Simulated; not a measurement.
Pulling on the C1–C2 bond in C2H6 (SMILES CC) (multiplicity 1 held, fragments rigid). Energies count from the point at 1.526 Å.
Geometry at that point (charge 0, multiplicity 1):
```xyz
8

C     -0.75866     0.08124    -0.01306
C      0.75866    -0.08124     0.01306
H     -1.21870    -0.60098    -0.73078
H     -1.04441     1.09686    -0.29418
H     -1.19697    -0.12538     0.96539
H      1.04441    -1.09686     0.29418
H      1.21870     0.60098     0.73078
H      1.19697     0.12538    -0.96539
```

Signs of static correlation in cc-pVDZ, with CASSCF(2,2), from runs.

| R (Å) | T1 of restricted CCSD | ⟨S²⟩ of UHF | largest double amplitude of restricted CCSD | weight of the CASSCF reference in MRCISD | CASSCF natural occupations |
|---|---|---|---|---|---|
| 1.221 | 0.006 | 0.000 | 0.030 | 0.906 | 1.99 0.01 |
| 1.374 | 0.006 | 0.000 | 0.027 | 0.905 | 1.99 0.01 |
| 1.526 | 0.006 | 0.000 | 0.034 | 0.904 | 1.98 0.02 |
| 1.679 | 0.006 | 0.000 | 0.052 | 0.904 | 1.97 0.03 |
| 1.831 | 0.007 | 0.000 | 0.063 | 0.903 | 1.96 0.04 |
| 2.060 | 0.009 | 0.000 | 0.092 | 0.903 | 1.92 0.08 |
| 2.289 | 0.011 | … | 0.168 | 0.902 | 1.85 0.15 |
| 2.671 | 0.017 | … | 0.293 | 0.903 | 1.69 0.31 |
| 3.052 | 0.022 | 0.953 | 0.424 | 0.903 | 1.48 0.52 |
| 3.510 | 0.028 | 0.998 | 0.570 | 0.904 | 1.27 0.73 |
| 4.121 | 0.030 | 1.012 | 0.709 | 0.904 | 1.11 0.89 |
| 4.884 | 0.029 | 1.015 | 0.797 | 0.904 | 1.03 0.97 |

Complete the blanks.


- 2.289, ⟨S²⟩ of UHF: 0.450
- 2.671, ⟨S²⟩ of UHF: 0.832

Doubts at one or more of the structures used: a restricted determinant that unrestricted orbitals would lower (R-CCSD(T)/cc-pVDZ); other coupled-cluster roots lie near (R-CCSD(T)/cc-pVDZ); a spin-contaminated determinant (U-CCSD(T)/cc-pVDZ); T1 above 0.05 (U-CCSD(T)/cc-pVDZ).
